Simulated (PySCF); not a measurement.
Species: 1,3,5-hexatriyne, C6H2.
Atom-mapped SMILES: `[CH:1]#[C:2][C:3]#[C:4][C:5]#[CH:6]` (hydrogens: H7 on C1; H8 on C6)

Cartesian coordinates in Å at the PBE0-D3(BJ)/def2-SVP level; atoms count from 1:
```xyz
8
C6H2 angstrom
C      3.008    0.864    0.663
C      1.861    0.534    0.417
C      0.577    0.166    0.143
C     -0.577   -0.166   -0.104
C     -1.861   -0.534   -0.379
C     -3.008   -0.864   -0.624
H      4.020    1.154    0.878
H     -4.020   -1.154   -0.840
```

The calculation used core-valence-separated Tamm–Dancoff BHandHLYP/aug-pcX-1 (pcseg-1 on H) in PySCF, non-relativistic, gas phase, PBE0-D3(BJ)/def2-SVP geometry.

Computed carbon K-edge spectrum, Gaussian lines of 0.5 eV full width, highest printed point 100; it ends one width below the last computed root. No empirical shift is added; at this level the pattern usually sits a few eV under experiment.

(photon energy (eV), absorption): (282.4, 1), (282.5, 4), (282.6, 12), (282.7, 27), (282.8, 48), (282.9, 71), (283.0, 87), (283.1, 95), (283.2, 98), (283.3, 99), (283.4, 100), (283.5, 94), (283.6, 79), (283.7, 57), (283.8, 35), (283.9, 17), (284.0, 7), (284.1, 2), (284.2, 1), (284.3, 0), (284.4, 0), (284.5, 0), (284.6, 0), (284.7, 0), (284.8, 0), (284.9, 0), (285.0, 0), (285.1, 0), (285.2, 0), (285.3, 0), (285.4, 0), (285.5, 0), (285.6, 0), (285.7, 0), (285.8, 0), (285.9, 0), (286.0, 1), (286.1, 2), (286.2, 3), (286.3, 5), (286.4, 7), (286.5, 8), (286.6, 7), (286.7, 6), (286.8, 6), (286.9, 10), (287.0, 19), (287.1, 29), (287.2, 37), (287.3, 38), (287.4, 31), (287.5, 21)

Question: Where are the maxima, and which lines make them up?

Answer: 3 maxima:
- 283.4 eV: C3/C4 (alkyne carbon), 283.35 eV, f = 0.149, sum of 2, 1s→π*, 48 % of the height at the exact maximum; C2/C5 (alkyne carbon), 283.56 eV, f = 0.167, sum of 4, 1s→π*, 35 % of the height at the exact maximum; C1/C6 (terminal alkyne carbon), 283.00 eV, f = 0.227, sum of 4, 1s→π*, 17 % of the height at the exact maximum
- 286.5 eV: C1/C6 (terminal alkyne carbon), 286.48 eV, f = 0.024, sum of 2, 99 % of the height at the exact maximum
- 287.3 eV: C2/C5 (alkyne carbon), 287.25 eV, f = 0.114, sum of 4, 96 % of the height at the exact maximum

Roots within 0.03 eV on the same or equivalent atoms count as one line; shares under 12 % aren't listed.

Vibrational structure and lifetime widths aren't in the curve. The ionisation threshold wasn't computed; near and above it a finite basis only mimics Rydberg series and continuum.

Run time: the PySCF run behind this (8 atoms in its input) took 15 s (wall time) on one thread (processor not recorded).
